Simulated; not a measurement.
The input, for the program:

```yaml
crystal:
  periodic: [false, false, false]
  atoms:
    - {symbol: Si, position_ang: [0.000000, 0.000000, 0.000000]}
    - {symbol: Al, position_ang: [0.000000, 0.000000, 3.245000]}
basis:
  gaussian: {orbitals: cc-pVDZ}
magnetization: {spin_polarized: false, initial_magnetization: 1}
correlation: {method: ccsd_t, electrons: outside_noble_gas}
```

```sh
$ dft run in.yaml --threads 1 --pin off --events-out ev --progress --plain --max-ram 2393MiB
```

Log:

```
367 factors; integrals over basis functions are off by at most 8.8e-4 eV
mean field evaluation 1: about -14441.3320 eV, gradient 4.8e0 eV
mean field evaluation 2: about -14441.3479 eV, gradient 4.9e0 eV
mean field evaluation 4: about -14441.6932 eV, gradient 9.2e-1 eV
mean field evaluation 8: about -14441.7069 eV, gradient 2.5e-1 eV
mean field evaluation 16: about -14441.6035 eV, gradient 1.7e0 eV
mean field evaluation 32: about -14440.1019 eV, gradient 7.6e-2 eV
mean field evaluation 64: about -14437.3977 eV, gradient 5.3e0 eV
mean field evaluation 96: about -14440.6506 eV, gradient 3.0e0 eV
mean field evaluation 128: about -14440.8478 eV, gradient 3.7e0 eV
mean field evaluation 160: about -14441.6966 eV, gradient 8.9e-1 eV
...
cycle   1  -3.80677749 eV  change    6.4e-4 eV  update   2.1e-3
cycle   2  -3.80614403 eV  change    6.3e-4 eV  update   1.6e-3
cycle   3  -3.80597942 eV  change    1.6e-4 eV  update   8.7e-4
cycle   4  -3.80643340 eV  change   -4.5e-4 eV  update   4.3e-4
cycle   5  -3.80687973 eV  change   -4.5e-4 eV  update   1.7e-4
cycle   6  -3.80705326 eV  change   -1.7e-4 eV  update   9.7e-5
cycle   7  -3.80698631 eV  change    6.7e-5 eV  update   5.5e-5
cycle   8  -3.80692910 eV  change    5.7e-5 eV  update   1.8e-5
cycle   9  -3.80692026 eV  change    8.8e-6 eV  update   6.6e-6
cycle  10  -3.80692311 eV  change   -2.9e-6 eV  update   3.0e-6
perturbative correction -0.14924818 eV, -0.0054847696 hartree
Total energy: -14445.66421730 eV, -530.8683683628 hartree
```

For the same geometry and basis full CI lies 73.2 meV lower.

Ran on 1 thread of Arm Neoverse V1, shared host: 6.5 s wall, 0.08 GiB peak host memory.
